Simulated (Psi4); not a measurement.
# CH3NO (formaldoxime): HF/6-31G(d) (spherical functions, sweep point 3)

What is the vertical singlet–triplet gap of CH3NO (formaldoxime) at HF/6-31G* (spherical functions, sweep point 3)? 

Program for the calculation: Psi4 1.11.

### Step 1. The structure to begin with

CH3NO: 6 atoms, total charge 0, spin state singlet. As SMILES, `C=NO`. The coordinates come from a PBE0-D4/def2-TZVP relaxation. This is one conformer, not always the lowest.

Bond lengths: C1–N2 1.263 Å, N2–O3 1.378 Å, C1–H4 1.083 Å, C1–H5 1.089 Å, O3–H6 0.961 Å. Angles: C1–N2–O3 112.0°, N2–C1–H4 116.5°, N2–C1–H5 122.7°, N2–O3–H6 103.2°, H4–C1–H5 120.7°.

### Step 2. The energy at HF/6-31G(d) (spherical functions, sweep point 3)

ch3no.py

```python
import psi4

psi4.set_memory(1600000000)
psi4.set_num_threads(1)
psi4.set_output_file('output.dat', False)

geom = psi4.geometry("""
0 1
C     -1.21218372     0.51978807    -1.00060998
N     -0.11408277    -1.11191485     0.35141347
O      2.06375100    -0.17787992     1.43212894
H     -2.94383425    -0.06939074    -1.91880901
H     -0.48499821     2.42869491    -1.25281283
H      2.69132905    -1.58931636     2.38867051
units au
symmetry c1
""")

psi4.set_options({
    'basis': '6-31G*',
    'puream': True,
    'scf_type': 'pk',
})

E, wfn = psi4.energy("hf", return_wfn=True)
print(f'total energy {E:.8f} hartree = {E * 27.211386:.5f} eV')
```

On the command line:

```bash
$ python ch3no.py
```

output.dat:

```text
[...]
  Running in c1 symmetry.
[...]
  Nuclear repulsion =   71.337756230480039
[...]
  Multiplicity = 1
[...]
  Nalpha       = 12
  Nbeta        = 12
[...]
    Number of basis functions: 48
[...]
   @RHF iter   1:  -168.78664919791387   -7.33231e-01   6.27847e-03 DIIS/ADIIS
[...]
   @RHF iter   9:  -168.83842131946000   -1.11703e-08   5.54981e-07 DIIS
[...]
    Orbital Energies [Eh]
    ---------------------
    Doubly Occupied:
       1A    -20.601018     2A    -15.634810     3A    -11.268274
       4A     -1.436470     5A     -1.156249     6A     -0.824587
       7A     -0.724532     8A     -0.654826     9A     -0.596179
      10A     -0.589761    11A     -0.443367    12A     -0.398335
[...]
  @RHF Final Energy:  -168.83842131946000
   => Energetics <=
    Nuclear Repulsion Energy =             71.3377562304800392
    One-Electron Energy =                -371.6955379458015045
    Two-Electron Energy =                 131.5193603958614972
    Total Energy =                       -168.8384213194599965
[...]
 Multipole Moments:
 ------------------------------------------------------------------------------------
     Multipole            Electronic (a.u.)      Nuclear  (a.u.)        Total (a.u.)
 ------------------------------------------------------------------------------------
 L = 1.  Multiply by 2.5417464519 to convert [e a0] to [Debye]
 Dipole X            :          0.7638867           -0.8937618           -0.1298750
 Dipole Y            :         -0.6966125            0.7604033            0.0637908
 Dipole Z            :          0.7722189           -0.8825308           -0.1103119
 Magnitude           :                                                    0.1819492
[...]
```

On the terminal:

```text
total energy -168.83842132 hartree = -4594.32745 eV
```

Wall time 3.3 s (1 thread of Intel Xeon at 2.70GHz, shared host); peak memory 0.2 GiB.

### Step 3. The triplet at the same level

job.py

```python
import psi4

psi4.set_memory('1600 MB')
psi4.set_num_threads(1)
psi4.set_output_file('run.log', False)

mol = psi4.geometry("""
0 3
C     -1.21218372     0.51978807    -1.00060998
N     -0.11408277    -1.11191485     0.35141347
O      2.06375100    -0.17787992     1.43212894
H     -2.94383425    -0.06939074    -1.91880901
H     -0.48499821     2.42869491    -1.25281283
H      2.69132905    -1.58931636     2.38867051
units bohr
symmetry c1
""")

psi4.set_options({
    'basis': '6-31G*',
    'reference': 'uhf',
    'puream': True,
    'scf_type': 'pk',
    'maxiter': 100,
})

e_tot = psi4.energy('hf', molecule=mol)
print(f'hf energy: {e_tot:.10f} Eh')
```

On the command line:

```bash
$ python job.py
```

run.log:

```text
[...]
  Running in c1 symmetry.
[...]
  Nuclear repulsion =   71.337756230480039
[...]
  Multiplicity = 3
[...]
  Nalpha       = 13
  Nbeta        = 11
[...]
    Number of basis functions: 48
[...]
   @UHF iter   1:  -168.58146869978489   -5.28050e-01   7.40810e-03 ADIIS/DIIS
[...]
   @UHF iter  12:  -168.67370711238877   -1.65327e-08   8.61009e-07 DIIS
[...]
   @S^2 Observed:                2.017609108E+00
[...]
    Orbital Energies [Eh]
    ---------------------
    Alpha Occupied:
       1A    -20.637461     2A    -15.669550     3A    -11.216707
       4A     -1.478898     5A     -1.194620     6A     -0.869059
       7A     -0.771683     8A     -0.675617     9A     -0.675026
      10A     -0.594292    11A     -0.523557    12A     -0.489991
      13A     -0.246427
    Alpha Virtual:
      14A      0.208558    15A      0.282361    16A      0.317359
      17A      0.387698    18A      0.460173    19A      0.759973
      20A      0.818647    21A      0.850710    22A      0.893117
      23A      0.935589    24A      0.953326    25A      1.034104
[...]
  @UHF Final Energy:  -168.67370711238877
   => Energetics <=
    Nuclear Repulsion Energy =             71.3377562304800392
    One-Electron Energy =                -371.3764520894493444
    Two-Electron Energy =                 131.3649887465805080
    Total Energy =                       -168.6737071123887688
  UHF NO Occupations:
  HONO-2 :   11  A 1.9962250
  HONO-1 :   12  A 1.0000000
[...]
 Multipole Moments:
 ------------------------------------------------------------------------------------
     Multipole            Electronic (a.u.)      Nuclear  (a.u.)        Total (a.u.)
 ------------------------------------------------------------------------------------
 L = 1.  Multiply by 2.5417464519 to convert [e a0] to [Debye]
 Dipole X            :          1.1277890           -0.8937618            0.2340272
 Dipole Y            :         -1.3365377            0.7604033           -0.5761344
 Dipole Z            :          1.2584132           -0.8825308            0.3758823
 Magnitude           :                                                    0.7266272
[...]
```

On the terminal:

```text
hf energy: -168.6737071124 Eh
```

It took 2.7 s on 1 thread of Intel Xeon at 2.70GHz, shared host; peak memory 0.2 GiB.

### Step 4. Outcome

At HF/6-31G* (spherical functions, sweep point 3):

```
                                        quantity          value
                           singlet: total energy  -168.83842 Eh
                          singlet: dipole moment         0.46 D
                            singlet: HOMO energy      -10.84 eV
                            singlet: LUMO energy        4.59 eV
                          singlet: HOMO–LUMO gap       15.43 eV
                           triplet: total energy  -168.67371 Eh
                          triplet: dipole moment         1.85 D
     triplet: HOMO energy (highest over α and β)       -6.71 eV
      triplet: LUMO energy (lowest over α and β)        1.00 eV
                                   triplet: ⟨S²⟩          2.018
vertical energy of the triplet above the singlet       4.482 eV
```

At this shape the triplet lies 4.48 eV (103 kcal/mol) above the singlet.
